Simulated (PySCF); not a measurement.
trans-2-butenoic acid, C4H6O2, SMILES C/C=C/C(=O)O, point group Cs.

Level: PBE0/pcSseg-1 in PySCF (density fitting, grid level 2); geometry and Hessian at that level, cubic constants and property derivatives from steps of ±0.6 along each species' dimensionless normal coordinates, second-order vibrational perturbation theory. The parent has the commonest isotopes.

Equilibrium geometry (Å):

```
atom        x        y        z
  C1  -2.0254   0.1881  -0.1717
  C2  -0.5568   0.3604  -0.0265
  C3   0.3350  -0.6317  -0.0349
  C4   1.7856  -0.4426   0.1104
  O5   2.5885  -1.3437   0.1013
  O6   2.1567   0.8459   0.2581
  H7  -2.3945   0.7471  -1.0413
  H8  -2.3079  -0.8625  -0.2879
  H9  -2.5490   0.5955   0.7029
 H10  -0.1870   1.3797   0.0960
 H11   0.0357  -1.6714  -0.1531
 H12   3.1239   0.8323   0.3427
```

Problem. Give the equilibrium and ground-state rotational constants (MHz) of parent; ¹³C at 4.

Solution. 
```tsv
species	Ae	Be	Ce	A0	B0	C0	Δ0 (u Å²)	harmonic ZPE (cm⁻¹)
parent	9960.7	1945.9	1644.4	9869.4	1935.7	1634.9	-3.167	21043
¹³C at 4	9958	1937.7	1638.5	9867.5	1927.6	1629	-3.167	20986
```

Δ0 = Ic − Ia − Ib from the ground-state constants.

Problem. How is the parent's vibrational correction B0 − Be made up?

Solution. 
```json
{"axis": "a", "harmonic": "15.1", "Coriolis": "-42.6", "cubic": "-63.9", "total (MHz)": "-91.3"}
{"axis": "b", "harmonic": "1.57", "Coriolis": "-1.49", "cubic": "-10.3", "total (MHz)": "-10.3"}
{"axis": "c", "harmonic": "0.542", "Coriolis": "-0.631", "cubic": "-9.45", "total (MHz)": "-9.54"}
```

Problem. And its quartic centrifugal distortion constants from the harmonic force field?

Solution. Asymmetric top, A reduction, Ir representation: ΔJ = 0.133 kHz, ΔJK = 2.07 kHz, ΔK = 4.98 kHz, δJ = 0.0215 kHz, δK = 1.16 kHz.

A mode lies under 250 cm⁻¹, where this perturbation treatment is rough. Internal rotors are held in one well.

The PySCF run behind this (12 atoms in its input) needed 40 min of wall time on one thread of Intel Xeon Platinum 8375C, with a peak memory of 0.71 GiB. The host was shared with other jobs.
